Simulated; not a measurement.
Input (B2PLYP/def2-TZVPD):

Input:
```yaml
crystal:
  periodic: [false, false, false]
  atoms:
    - {symbol: C, position_ang: [0.00080378, -0.02177211, 0.41324146]}
    - {symbol: C, position_ang: [-0.00024699, -0.78565312, -0.85206570]}
    - {symbol: C, position_ang: [-0.00289049, 0.75882242, -0.86330175]}
    - {symbol: C, position_ang: [0.00340449, -0.09814573, 1.74489492]}
    - {symbol: H, position_ang: [-0.90817693, -1.28775662, -1.19152984]}
    - {symbol: H, position_ang: [0.90811688, -1.28467239, -1.19490016]}
    - {symbol: H, position_ang: [0.90395000, 1.25679477, -1.21086112]}
    - {symbol: H, position_ang: [-0.91270055, 1.25370994, -1.20749014]}
    - {symbol: H, position_ang: [0.00238584, 0.94241549, 2.14816769]}
basis:
  gaussian:
    orbitals: def2-TZVPD
hamiltonian:
  xc: {name: B2PLYP}
total_charge: -1
magnetization: {spin_polarized: false}
correlation: {electrons: outside_noble_gas}
```

End of the output:

```
WARN dft: RAYON_NUM_THREADS=4 ignored (pool sized by the plan → 4); use --threads N
Functional definition: B2PLYP
integrals: 0.30 GiB planned
1305 factors; integrals over basis functions are off by at most 1.2e-3 eV
mean field: 1.01 GiB planned
mean field evaluation 1: about -4214.2131 eV, gradient 3.4e1 eV
mean field evaluation 2: about -4214.2124 eV, gradient 3.4e1 eV
mean field evaluation 4: about -4217.4039 eV, gradient 5.8e0 eV
mean field evaluation 8: about -4217.5064 eV, gradient 5.4e-1 eV
mean field evaluation 16: about -4217.5080 eV, gradient 2.6e-4 eV
mean field -4217.50803067 eV, -154.9905613974 hartree, gradient 5.1e-6 eV, S^2 0.000000; 0 other end points of the search recorded, 0 dependent functions left out
4 core orbitals not correlated
reference -4217.50821518 eV, -154.9905681783 hartree; 11, 11 occupied and 178, 178 virtual orbitals, 1305 factors
second order -22.05534500 eV of doubles, -0.00000000 eV of singles
Total energy: -4223.46315834 eV, -155.2094083027 hartree
```
